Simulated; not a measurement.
# The pair Cl···CH₂F₂, charge −1: a pair, distance and angle

The runs use an electronic-structure code; RKS CAM-B3LYP-D4/def2-SVPD.

## (1) Where the work starts

6 atoms, charge -1, spin multiplicity 1.

Atoms are counted from 1 here; the program's logs count them from 0.

Bond lengths: F2–C3 1.387 Å, C3–F4 1.388 Å, C3–H5 1.117 Å, C3–H6 1.110 Å. Angles: F2–C3–F4 106.9°, F2–C3–H5 110.8°, F2–C3–H6 107.8°, F4–C3–H5 110.8°, F4–C3–H6 107.7°, H5–C3–H6 112.6°.

Geometry (Å):

```xyz
6
CH2ClF2
Cl    0.1725    0.0049   -2.8812
F    -1.1317   -0.5736    1.0878
C    -0.0341    0.0404    0.5026
F     1.0808   -0.3422    1.2354
H     0.0687   -0.2666   -0.5667
H    -0.1563    1.1372    0.6219
```

This geometry comes from a loose relaxation at PBE in a small basis, which is not shown.

## (5) Setting up the map

- distance H5···Cl1: 13 values from 2.004 to 4.604 Å
- turn of Cl1 about H5: 13 values from −60 to 60 °

Nothing else is relaxed (both partners rigid). Energies count from the ion and the molecule far apart, frozen as in the relaxed pair, each in its own basis (no counterpoise correction). Points are written as (first, second).

(The set-up runs are not shown.)

## (6) Grid point (2.216 Å, −10°)

File input.yaml:

```yaml
crystal:
  periodic: [false, false, false]
  atoms:
    - { symbol: Cl, position_ang: [0.121695, 0.403144, -2.626229] }
    - { symbol: F, position_ang: [-1.118651, -0.550492, 1.110633] }
    - { symbol: C, position_ang: [-0.034001, 0.026371, 0.502613] }
    - { symbol: F, position_ang: [1.063876, -0.322574, 1.245403] }
    - { symbol: H, position_ang: [0.067133, -0.328069, -0.535055] }
    - { symbol: H, position_ang: [-0.151579, 1.116371, 0.563215] }
total_charge: -1
basis:
  gaussian: { orbitals: def2-SVPD }
hamiltonian:
  xc: { name: CAM-B3LYP }
  dispersion: d4
output:
  forces: true
```

Command:

```console
$ dft run input.yaml --threads 1 --pin off --max-ram 2560MiB --backend cpu --events-out ev --progress --plain --runs-dir out
```

What time and memory should one allow on 1 thread of Arm Neoverse V1, shared host?

About 3.8 s, with a peak of 0.22 GiB.
